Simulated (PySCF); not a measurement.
**Vertical ionisation from total energies**

System: lithium fluoride (FLi), singlet, at a GFN2-xTB geometry (such geometries of metal compounds can be far from the true shape). Level: M062X/6-31G (PySCF). Sums are taken with unrounded values, so a last digit can differ.

Total energies at one geometry, open shells unrestricted:

| state | E (Eh) |
|---|---|
| charge +0, multiplicity 1 | -107.35665 |
| charge +1, multiplicity 2 | -106.94500 |
| charge +0, multiplicity 3 | -107.12658 |

The neutral's highest filled level lies at -9.33 eV.

Question: Work out the vertical ionisation energy, the singlet-triplet gap and compare with the orbital energy.

Answer: IP = E(+1) - E(0) = 0.41165 Eh × 27.2114 eV/Eh = 11.20 eV. The triplet lies 0.23007 Eh = 6.26 eV above the singlet. The orbital estimate -ε(HOMO) = 9.33 eV lies 1.87 eV below this method's own energy difference; for the exact functional the two agree, but approximate functionals usually put the level too high, as happens here even for M062X, a hybrid with a large share of exact exchange. All are values of this method in this basis, for the states on which the SCF converged; none is measured.
